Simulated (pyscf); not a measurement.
7 gas-phase steps of one pattern: four-centre exchange on the singlet surface, Ge–O + H–H or H–H + O–Si or H–H + S–Si broken and Ge–H + H–O or H–O + H–Si or H–S + H–Si formed. Single points on ωB97X-D3(BJ)/def2-SVP structures (PySCF, gas phase). Electronic energies in kcal/mol, from the separated reactants; ΔE‡ at ωB97M-D3(BJ)/def2-TZVP, beside the barrier at PBE/def2-TZVP on the same structures. Rows were drawn at random from the steps of this pattern with a verified saddle, stable references and no exit in the data more than 5 kcal/mol lower.

| row | step | ΔE‡(PBE) | ΔE‡ |
|---|---|---|---|
| 1 | HO–GeH₃ + H₂ → GeH₄ + H₂O | 39.8 | 45.9 |
| 2 | H₃Si–SH + H₂ → H₂S + SiH₄ | 48.7 | 57.3 |
| 3 | H₂B–O–SiH₃ + H₂ -> H₂B–OH + SiH₄ | 48.3 | 54.9 |
| 4 | HO–SiH₃ + H₂ → SiH₄ + H₂O | 45.9 | ? |
| 5 | HO–SiH₂–I + H₂ → H₃Si–I + H₂O | 44.4 | 49.8 |
| 6 | H₂N–SiH(OH)–Cl + H₂ → H₂N–SiH₂–Cl + H₂O | 49.5 | 55.9 |
| 7 | H₃C–CH₂–N(CH₂–CH₃)–SiH₂–OH + H₂ -> H₃C–CH₂–N(SiH₃)–CH₂–CH₃ + H₂O | 47.4 | 52.7 |

Task: Fit ΔE‡ = a + b·ΔE‡(PBE) to the other rows and predict row 4.

Result: Over the 6 complete rows the means are +46.4 (ΔE‡(PBE)) and 52.7 (ΔE‡); least squares gives b = 1.12 and a = 0.8 kcal/mol, with residuals of 1.0 kcal/mol (root mean square; largest 2.0, row 2). For row 4: 0.8 + 1.12 × (+45.9) = 52.2 kcal/mol. The computed barrier is 52.3 kcal/mol, 0.1 over the line. The line follows the complete rows closely. Each barrier is that of the saddle found. Elements up to Kr have no core potential and no relativistic terms here. Elements past Kr carry the def2 core potentials, without spin-orbit coupling.
